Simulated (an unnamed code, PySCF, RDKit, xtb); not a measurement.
# Solving CO2F−, step by step

Task: start from the formula CO2F− (charge -1), draw up candidate structures, narrow them down in stages, and characterise the one that lies lowest at 400 K.

The funnel: GFN2-xTB relaxations, single points with a density functional, relaxations at B3LYP-D3(BJ)/def2-SVPD, harmonic vibrations, and a last energy at a higher level. All values are calculated.

5 further runs of the same task are left out: 5 set aside as unsound or not needed.

## (1) Possible bonding patterns

A program enumerates the bonding patterns with one Lewis structure each (two rings at most, one unusual centre or charged pair), with their diastereomers. O–O, O–halogen and N–halogen bonds and N–N–N chains are not drawn. That gives 1 candidate.

```tsv
label	SMILES	spin
c269	O=C([O-])F	singlet
```

Candidates are built by distance geometry, with a force field where one applies, in up to four conformers (letters a to d). 2 starts with atoms placed at random are added, to find patterns that the rules miss.

## (2) Cheap relaxation of all starts

All 3 starts are relaxed the same way. One of them, c269a (enumerated, embedded by distance geometry and MMFF94), in full:

Contents of start.xyz:

```xyz
4
c269a
C      1.741843    -1.151375    -1.768834
F      0.624650    -1.440110    -0.971398
O      1.476824    -0.780187    -2.972821
O      2.803687    -1.256370    -1.200922
```

On the command line:

```sh
$ xtb start.xyz --gfn 2 --opt --chrg -1
```

Output, cut to the lines that bear on the results:

```text
* xtb version 6.7.1
[...]
          :  # basis functions                  16          :
[...]
          :  # electrons                        24          :
[...]
          :  Hamiltonian                  GFN2-xTB          :
[...]
          :  net charge                         -1          :
          :  unpaired electrons                  0          :
[...]
   *** convergence criteria satisfied after 10 iterations ***
[...]
   *** GEOMETRY OPTIMIZATION CONVERGED AFTER 11 ITERATIONS ***
[...]
   *** convergence criteria satisfied after 3 iterations ***
[...]
         ::                     SUMMARY                     ::
         :::::::::::::::::::::::::::::::::::::::::::::::::::::
         :: total energy             -15.286298996869 Eh    ::
         :: gradient norm              0.000943141270 Eh/a0 ::
         :: HOMO-LUMO gap              6.725841126707 eV    ::
         ::.................................................::
         :: SCC energy               -15.369033105329 Eh    ::
         :: -> isotropic ES            0.210903677356 Eh    ::
         :: -> anisotropic ES         -0.003904058189 Eh    ::
         :: -> anisotropic XC         -0.004908318893 Eh    ::
         :: -> dispersion             -0.001472105582 Eh    ::
         :: repulsion energy           0.082734108459 Eh    ::
         :: add. restraining           0.000000000000 Eh    ::
         :: total charge              -1.000000000000 e     ::
         :::::::::::::::::::::::::::::::::::::::::::::::::::::
[...]
        12        2.0000           -0.2216629              -6.0318 (HOMO)
        13                          0.0255072               0.6941 (LUMO)
[...]
     #   Z          covCN         q      C6AA      α(0)
     1   6 C        2.460     0.506    18.882     7.092
     2   9 F        0.749    -0.470    14.441     4.488
     3   8 O        0.856    -0.518    24.194     6.595
     4   8 O        0.856    -0.518    24.185     6.593
[...]
     #   Z sym  total        # sym  WBO       # sym  WBO       # sym  WBO
 ---------------------------------------------------------------------------
     1   6 C    3.914 --     4 O    1.647     3 O    1.647     2 F    0.620
     2   9 F    0.826 --     1 C    0.620     4 O    0.103     3 O    0.103
     3   8 O    1.983 --     1 C    1.647     4 O    0.234     2 F    0.103
     4   8 O    1.984 --     1 C    1.647     3 O    0.234     2 F    0.103
 ---------------------------------------------------------------------------
[...]
molecular dipole:
                 x           y           z       tot (Debye)
 q only:       -2.952       2.237       3.135
   full:       -3.003       2.223       3.171      12.457
molecular quadrupole (traceless):
[...]
          | TOTAL ENERGY              -15.286298996869 Eh   |
          | GRADIENT NORM               0.000943141270 Eh/α |
          | HOMO-LUMO GAP               6.725841126707 eV   |
           -------------------------------------------------
[...]
```

## (3) Distinct minima at GFN2-xTB

3 of the 3 relaxations converged; 1 ended on a minimum already found. 2 distinct structures remain:

```tsv
label	start	SMILES after	spin	energy (kcal/mol)	note
c985	random and drawn	O=C([O-])F	singlet	0.0	
c624	random	[C-]#[O+].[O-]F	singlet	171.6	fell apart
```

## (4) Second filter: single points

A choice of the minima (the low ones first, few conformers of a pattern, up to a cap) and the lowest that fell apart get a single point at r2SCAN-D4/def2-SVPD on the tight-binding geometry, and one at HF/STO-3G for comparison. The lowest singlets are also tried as triplets at the same geometry (label ending in t). The first, c985:

Contents of input.yaml:

```yaml
crystal:
  periodic: [false, false, false]
  atoms:
    - {symbol: C, position_ang: [-0.797617, 0.765654, -0.641978]}
    - {symbol: F, position_ang: [0.447505, -0.152137, -0.440341]}
    - {symbol: O, position_ang: [-1.133654, 1.234667, 0.405888]}
    - {symbol: O, position_ang: [-1.114054, 0.777655, -1.795519]}
basis:
  gaussian:
    orbitals: def2-SVPD
scf:
  lower_state_search: "off"
hamiltonian:
  xc: r2scan
  dispersion: d4
total_charge: -1
```

On the command line:

```sh
$ dft run input.yaml --threads 2 --pin off --max-ram 4350MiB --events-out events.jsonl --progress --plain --runs-dir runs
```

Output, cut to the lines that bear on the results:

```text
Warning: RAYON_NUM_THREADS=2 ignored (pool sized by the plan → 2); use --threads N
Functional definition: r2SCAN
  name "r2SCAN"
[...]
724 factors; their error is unknown
[...]
mean field -7841.12452892 eV, -288.1560115327 hartree, gradient 6.3e-6 eV, S^2 0.000000; 0 other end points of the search recorded, 0 dependent functions left out
reference -7841.12454028 eV, -288.1560119500 hartree; 16, 16 occupied and 73, 73 virtual orbitals, 724 factors
Total energy: -7841.13771039 eV, -288.1564959429 hartree
Checks for a lower state left out: stability, starts, cluster_reference, orbital_swaps, neighbouring_geometries, increment
```

Run time: 1.9 s. Hardware: 2 threads of AMD EPYC (Zen 3), shared host.

Relative energies in kcal/mol, each column from its lowest structure that stays in one piece:

```tsv
label	SMILES	spin	GFN2-xTB	HF/STO-3G	r2SCAN-D4/def2-SVPD
c985	O=C([O-])F	singlet	0.0	0.0	0.0
c985t	O=C([O-])F	triplet	–	–	138.8
c624	[C-]#[O+].[O-]F	singlet	171.6	85.7	147.2
```

## (5) Relaxing the best candidates

2 candidates are relaxed at B3LYP-D3(BJ)/def2-SVPD (chosen among the lowest in one piece, with other spins of them). The first, c985:

Changes to input.yaml since step 4:

```diff
@@ -8,9 +8,6 @@
 basis:
-  gaussian:
-    orbitals: def2-SVPD
-scf:
-  lower_state_search: "off"
-hamiltonian:
-  xc: r2scan
-  dispersion: d4
+  gaussian: {orbitals: def2-SVPD}
 total_charge: -1
+hamiltonian: {xc: {name: B3LYP}, dispersion: d3bj}
+scf: {lower_state_search: "off"}
+relax: {f_tol: 0.003}
```

On the command line:

```sh
$ dft run input.yaml --threads 2 --pin off --max-ram 4350MiB --events-out events.jsonl --progress --plain --runs-dir runs
```

Output, cut to the lines that bear on the results:

```text
Warning: RAYON_NUM_THREADS=2 ignored (pool sized by the plan → 2); use --threads N
[...]
Functional definition: B3LYP
  name "B3LYP"
[...]
724 factors; their error is unknown
[...]
mean field -7844.87790838 eV, -288.2939456836 hartree, gradient 4.7e-6 eV, S^2 0.000000; 0 other end points of the search recorded, 0 dependent functions left out
[...]
reference -7844.87812027 eV, -288.2939534705 hartree; 16, 16 occupied and 73, 73 virtual orbitals, 724 factors
relax step   1: F+E_penalty+E_count = -7844.94981253 eV  Δ(F+E_penalty+E_count) = +0.000e0 eV  max|allowed force component| = 1.761e0 eV/Å  Δτ_max = 0.0000 Å  (14 SCF iters, accepted)
[...]
relax step   5: F+E_penalty+E_count = -7845.00359780 eV  Δ(F+E_penalty+E_count) = -9.968e-3 eV  max|allowed force component| = 1.563e-2 eV/Å  Δτ_max = 0.0236 Å  (20 SCF iters, accepted)
[...]
relax step   6: F+E_penalty+E_count = -7845.00361843 eV  Δ(F+E_penalty+E_count) = -2.063e-5 eV  max|allowed force component| = 6.013e-4 eV/Å  Δτ_max = 0.0007 Å  (22 SCF iters, accepted)
Total energy: -7845.00383382 eV, -288.2985733584 hartree
Atom 0 at    -0.770198     0.745458    -0.637539 Å, force     0.000394    -0.000116     0.000028 eV/Å
Atom 1 at     0.424988    -0.135545    -0.443994 Å, force     0.000399    -0.000334     0.000073 eV/Å
Atom 2 at    -1.136233     1.239335     0.419283 Å, force    -0.000401     0.000339     0.000500 eV/Å
Atom 3 at    -1.116377     0.776591    -1.809700 Å, force    -0.000392     0.000111    -0.000601 eV/Å
Dipole moment:     0.124465    -0.091751     0.020156 e Å
Checks for a lower state left out: stability, starts, cluster_reference, orbital_swaps, neighbouring_geometries, increment
```

Wall time 9 s (2 threads of AMD EPYC (Zen 3), shared host).

Energy change by step (eV): 0.0000, -0.0370, -0.0438, -0.0047, -0.0538, -0.0538.

After the run. Bond lengths: C1–F2 1.497 Å, C1–O3 1.223 Å, C1–O4 1.223 Å. Angles: F2–C1–O3 111.4°, F2–C1–O4 111.4°, O3–C1–O4 137.2°.

## (6) The relaxed candidates

```tsv
label	spin	r2SCAN-D4/def2-SVPD (kcal/mol)	B3LYP-D3(BJ)/def2-SVPD, relaxed (kcal/mol)	time
c985	singlet	0.0	0.0	9 s
c985t	triplet	138.8	95.9	78 s
```

c985: Bond lengths: C1–F2 1.497 Å, C1–O3 1.223 Å, C1–O4 1.223 Å. Angles: F2–C1–O3 111.4°, F2–C1–O4 111.4°, O3–C1–O4 137.2°.

c985t: Bond lengths: C1–F2 1.495 Å, C1–O3 1.304 Å, C1–O4 1.304 Å. Angles: F2–C1–O3 112.1°, F2–C1–O4 112.1°, O3–C1–O4 108.2°.

## (7) Are they minima? Harmonic frequencies

The lowest few in one piece go on as finalists. Harmonic vibrations at B3LYP-D3(BJ)/def2-SVPD test each finalist and give the zero-point energy and the thermal terms. The first, c985:

Contents of input.yaml:

```yaml
basis:
  gaussian:
    orbitals: def2-SVPD
crystal:
  periodic: [false, false, false]
  atoms:
    - {symbol: C, position_ang: [-0.770198, 0.745458, -0.637539]}
    - {symbol: F, position_ang: [0.424988, -0.135545, -0.443994]}
    - {symbol: O, position_ang: [-1.136233, 1.239335, 0.419283]}
    - {symbol: O, position_ang: [-1.116377, 0.776591, -1.809700]}
total_charge: -1
hamiltonian:
  xc: {name: B3LYP}
  dispersion: d3bj
scf:
  lower_state_search: off
phonons: {}
```

On the command line:

```sh
$ dft run input.yaml --threads 2 --pin off --max-ram 4350MiB --events-out events.jsonl --progress --plain --runs-dir runs
```

Output, cut to the lines that bear on the results:

```text
Warning: RAYON_NUM_THREADS=2 ignored (pool sized by the plan → 2); use --threads N
Functional definition: B3LYP
  name "B3LYP"
[...]
724 factors; their error is unknown
[...]
mean field -7844.93176215 eV, -288.2959247731 hartree, gradient 9.8e-7 eV, S^2 0.000000; 0 other end points of the search recorded, 0 dependent functions left out
[...]
reference -7844.93197754 eV, -288.2959326887 hartree; 16, 16 occupied and 73, 73 virtual orbitals, 724 factors
[...]
724 factors; their error is unknown
mean field -7844.93168191 eV, -288.2959218247 hartree, gradient 1.8e-6 eV, S^2 0.000000; 0 other end points of the search recorded, 0 dependent functions left out
[...]
reference -7844.93189723 eV, -288.2959297374 hartree; 16, 16 occupied and 73, 73 virtual orbitals, 724 factors
[...]
724 factors; their error is unknown
[...]
724 factors; their error is unknown
mean field -7844.93157207 eV, -288.2959177881 hartree, gradient 1.8e-6 eV, S^2 0.000000; 0 other end points of the search recorded, 0 dependent functions left out
[...]
reference -7844.93178742 eV, -288.2959257019 hartree; 16, 16 occupied and 73, 73 virtual orbitals, 724 factors
Total energy: -7845.00383382 eV, -288.2985733584 hartree
Atom 0 at    -0.770198     0.745458    -0.637539 Å, force     0.000399    -0.000132     0.000031 eV/Å
Atom 1 at     0.424988    -0.135545    -0.443994 Å, force     0.000399    -0.000331     0.000072 eV/Å
Atom 2 at    -1.136233     1.239335     0.419283 Å, force    -0.000404     0.000351     0.000524 eV/Å
Atom 3 at    -1.116377     0.776591    -1.809700 Å, force    -0.000394     0.000112    -0.000628 eV/Å
Dipole moment:     0.124464    -0.091750     0.020156 e Å
Vibrations: 518.37 551.87 741.05 802.47 1315.62 1896.80 cm⁻¹, zero-point energy 0.361177 eV
Checks for a lower state left out: stability, starts, cluster_reference, orbital_swaps, neighbouring_geometries, increment
```

It took 32 s on 2 threads of AMD EPYC (Zen 3), shared host.

## (8) Zero-point energy and free-energy terms

At 400 K and 1 atm, ideal gas, rigid rotor and harmonic oscillator:

```tsv
label	SMILES	spin	point group	lowest mode (cm⁻¹)	zero-point (kcal/mol)	G − E (kcal/mol)
c985	O=C([O-])F	singlet	C2v	518	8.3	-14.0
c985t	O=C([O-])F	triplet	Cs	430	6.5	-17.4
```

## (9) Energies at the top level

Single points at CCSD(T)/def2-TZVPPD on the refined geometries decide the order.

c985, CCSD(T)/def2-TZVPPD:

Contents of input.yaml:

```yaml
crystal:
  periodic: [false, false, false]
  atoms:
    - {symbol: C, position_ang: [-0.770198, 0.745458, -0.637539]}
    - {symbol: F, position_ang: [0.424988, -0.135545, -0.443994]}
    - {symbol: O, position_ang: [-1.136233, 1.239335, 0.419283]}
    - {symbol: O, position_ang: [-1.116377, 0.776591, -1.809700]}
basis:
  gaussian: {orbitals: def2-TZVPPD.json}
total_charge: -1
correlation: {method: ccsd_t, frozen_orbitals: {C: 1, F: 1, O: 1}}
```

The basis set def2-TZVPPD is read from a file made from the Basis Set Exchange's data (not shown).

On the command line:

```sh
$ dft run input.yaml --threads 2 --pin off --max-ram 4350MiB --events-out events.jsonl --progress --plain --runs-dir runs
```

Output, cut to the lines that bear on the results:

```text
Warning: RAYON_NUM_THREADS=2 ignored (pool sized by the plan → 2); use --threads N
Functional definition: HF
  name "HF"
[...]
999 factors; integrals over basis functions are off by at most 7.8e-4 eV
[...]
mean field -7815.70421771 eV, -287.2218323262 hartree, gradient 2.7e-6 eV, S^2 0.000000; 0 other end points of the search recorded, 0 dependent functions left out
4 core orbitals not correlated: weight in the atoms' cores, before any rotation towards them, 1.000 or more for the frozen orbitals, at most 0.000 for the correlated occupied ones
reference -7815.70421771 eV, -287.2218323262 hartree; 12, 12 occupied and 141, 141 virtual orbitals, 999 factors
second order -24.05995954 eV of doubles, -0.00000000 eV of singles
cycle   1  -23.06345753 eV  change     1.0e0 eV  update   1.3e-1
[...]
cycle   9  -23.81049050 eV  change   -8.8e-6 eV  update   2.3e-5
perturbative correction -1.01646733 eV, -0.0373544852 hartree
Total energy: -7840.53117553 eV, -288.1342061979 hartree
```

It took 32 s on 2 threads of AMD EPYC (Zen 3), shared host; peak memory 0.91 GiB.

## (10) c985t at CCSD(T)/def2-TZVPPD

Contents of input.yaml:

```yaml
crystal:
  periodic: [false, false, false]
  atoms:
    - symbol: C
      position_ang: [-0.884605, 0.442714, -0.575707]
    - symbol: F
      position_ang: [0.485957, -0.138792, -0.442770]
    - symbol: O
      position_ang: [-1.108800, 1.375663, 0.307433]
    - symbol: O
      position_ang: [-1.090373, 0.946255, -1.760906]
basis:
  gaussian:
    orbitals: def2-TZVPPD.json
total_charge: -1
magnetization:
  spin_polarized: true
  initial_magnetization: 2
correlation:
  method: ccsd_t
  frozen_orbitals: {C: 1, F: 1, O: 1}
scf:
  omitted_lower_state_checks: [cluster_reference]
```

The basis set def2-TZVPPD is read from a file made from the Basis Set Exchange's data (not shown).

On the command line:

```sh
$ dft run input.yaml --threads 2 --pin off --max-ram 4350MiB --events-out events.jsonl --progress --plain --runs-dir runs
```

Output, cut to the lines that bear on the results:

```text
Warning: RAYON_NUM_THREADS=2 ignored (pool sized by the plan → 2); use --threads N
Functional definition: HF
  name "HF"
[...]
1001 factors; integrals over basis functions are off by at most 8.0e-4 eV
[...]
mean field -7811.86615828 eV, -287.0807862438 hartree, gradient 1.9e-6 eV, S^2 2.051686; 6 other end points of the search recorded, 0 dependent functions left out
4 core orbitals not correlated: weight in the atoms' cores, before any rotation towards them, 1.000 or more for the frozen orbitals, at most 0.000 for the correlated occupied ones
reference -7811.86615828 eV, -287.0807862438 hartree; 13, 11 occupied and 140, 142 virtual orbitals, 1001 factors
second order -22.85782419 eV of doubles, -0.00000000 eV of singles
cycle   1  -22.34866907 eV  change    5.1e-1 eV  update   1.3e-1
[...]
cycle  20  -23.25136189 eV  change   -9.6e-6 eV  update   4.0e-6
perturbative correction -1.01002086 eV, -0.0371175821 hartree
Total energy: -7836.12754104 eV, -287.9723756151 hartree
Checks for a lower state left out: cluster_reference
```

Run time: 2.4 min. Hardware: 2 threads of AMD EPYC (Zen 3), shared host; peak memory 2 GiB.

## (11) Free energies and the winner

Energies in kcal/mol from c985; G adds the thermal terms to the CCSD(T)/def2-TZVPPD energy. The columns left of the relaxed level are at the tight-binding geometries.

```tsv
label	SMILES	spin	r2SCAN-D4/def2-SVPD	B3LYP-D3(BJ)/def2-SVPD	HF/def2-TZVPPD	MP2/def2-TZVPPD	CCSD(T)/def2-TZVPPD	G	share at equilibrium	T1
c985	O=C([O-])F	singlet	0.0	0.0	0.0	0.0	0.0	0.0	100.0 %	0.017
c985t	O=C([O-])F	triplet	138.8	95.9	88.5	116.2	101.6	98.1	< 0.1 %	0.049
```

Lowest found: c985, `O=C([O-])F`, a singlet of point group C2v. Bond lengths: C1–F2 1.497 Å, C1–O3 1.223 Å, C1–O4 1.223 Å. Angles: F2–C1–O3 111.4°, F2–C1–O4 111.4°, O3–C1–O4 137.2°.

```xyz
4

C    -0.7702    0.7455   -0.6375
F     0.4250   -0.1355   -0.4440
O    -1.1362    1.2393    0.4193
O    -1.1164    0.7766   -1.8097
```

## (12) Density, orbitals and dipole (PBE0/def2-TZVPD)

Contents of input.yaml:

```yaml
basis:
  gaussian:
    orbitals: def2-TZVPD
crystal:
  periodic: [false, false, false]
  atoms:
    - {symbol: C, position_ang: [-0.770198, 0.745458, -0.637539]}
    - {symbol: F, position_ang: [0.424988, -0.135545, -0.443994]}
    - {symbol: O, position_ang: [-1.136233, 1.239335, 0.419283]}
    - {symbol: O, position_ang: [-1.116377, 0.776591, -1.809700]}
total_charge: -1
hamiltonian:
  xc: pbe0
output: {forces: true, orbitals: {seedname: orbitals}}
```

On the command line:

```sh
$ dft run input.yaml --threads 2 --pin off --max-ram 4350MiB --events-out events.jsonl --progress --plain --runs-dir runs
```

Output, cut to the lines that bear on the results:

```text
Warning: RAYON_NUM_THREADS=2 ignored (pool sized by the plan → 2); use --threads N
Functional definition: PBE0
  name "PBE0"
[...]
739 factors; their error is unknown
[...]
mean field -7845.57625443 eV, -288.3196094276 hartree, gradient 2.5e-5 eV, S^2 0.000000; 0 other end points of the search recorded, 0 dependent functions left out
[...]
reference -7845.57629054 eV, -288.3196107546 hartree; 16, 16 occupied and 141, 141 virtual orbitals, 739 factors
Total energy: -7845.57629054 eV, -288.3196107546 hartree
Atom 0 at    -0.770198     0.745458    -0.637539 Å, force     0.018303    -0.013320     0.002928 eV/Å
Atom 1 at     0.424988    -0.135545    -0.443994 Å, force    -0.375363     0.276653    -0.060778 eV/Å
Atom 2 at    -1.136233     1.239335     0.419283 Å, force     0.182597    -0.226448    -0.427626 eV/Å
Atom 3 at    -1.116377     0.776591    -1.809700 Å, force     0.174463    -0.036885     0.485476 eV/Å
Dipole moment:     0.125188    -0.092283     0.020273 e Å
```

Run time: 4.8 s. Hardware: 2 threads of AMD EPYC (Zen 3), shared host.

## (13) Frequencies after a tight-binding relaxation (GFN2-xTB)

Contents of start.xyz:

```xyz
4
c985
C     -0.770198     0.745458    -0.637539
F      0.424988    -0.135545    -0.443994
O     -1.136233     1.239335     0.419283
O     -1.116377     0.776591    -1.809700
```

On the command line:

```sh
$ xtb start.xyz --gfn 2 --ohess tight --chrg -1
```

Output, cut to the lines that bear on the results:

```text
* xtb version 6.7.1
[...]
          :  # basis functions                  16          :
[...]
          :  # electrons                        24          :
[...]
          :  Hamiltonian                  GFN2-xTB          :
[...]
          :  net charge                         -1          :
          :  unpaired electrons                  0          :
[...]
   *** convergence criteria satisfied after 9 iterations ***
[...]
   *** GEOMETRY OPTIMIZATION CONVERGED AFTER 8 ITERATIONS ***
[...]
   *** convergence criteria satisfied after 3 iterations ***
[...]
         ::                     SUMMARY                     ::
         :::::::::::::::::::::::::::::::::::::::::::::::::::::
         :: total energy             -15.286299407587 Eh    ::
         :: gradient norm              0.000306985248 Eh/a0 ::
         :: HOMO-LUMO gap              6.724963450425 eV    ::
         ::.................................................::
         :: SCC energy               -15.368832789876 Eh    ::
         :: -> isotropic ES            0.210874938753 Eh    ::
         :: -> anisotropic ES         -0.003902259940 Eh    ::
         :: -> anisotropic XC         -0.004911927576 Eh    ::
         :: -> dispersion             -0.001472103806 Eh    ::
         :: repulsion energy           0.082533382290 Eh    ::
         :: add. restraining           0.000000000000 Eh    ::
         :: total charge              -1.000000000000 e     ::
         :::::::::::::::::::::::::::::::::::::::::::::::::::::
[...]
        12        2.0000           -0.2217866              -6.0351 (HOMO)
        13                          0.0253513               0.6898 (LUMO)
[...]
     #   Z          covCN         q      C6AA      α(0)
     1   6 C        2.460     0.506    18.882     7.092
     2   9 F        0.749    -0.469    14.432     4.487
     3   8 O        0.856    -0.518    24.196     6.595
     4   8 O        0.856    -0.518    24.196     6.595
[...]
molecular dipole:
                 x           y           z       tot (Debye)
 q only:        1.043      -1.104       1.138
   full:        1.094      -1.142       1.146       4.964
molecular quadrupole (traceless):
[...]
          | TOTAL ENERGY              -15.286299407587 Eh   |
          | TOTAL ENTHALPY            -15.268708744798 Eh   |
          | TOTAL FREE ENERGY         -15.298444502497 Eh   |
          | GRADIENT NORM               0.000306984875 Eh/α |
[...]
```

(Continued in part 2 of 2.)
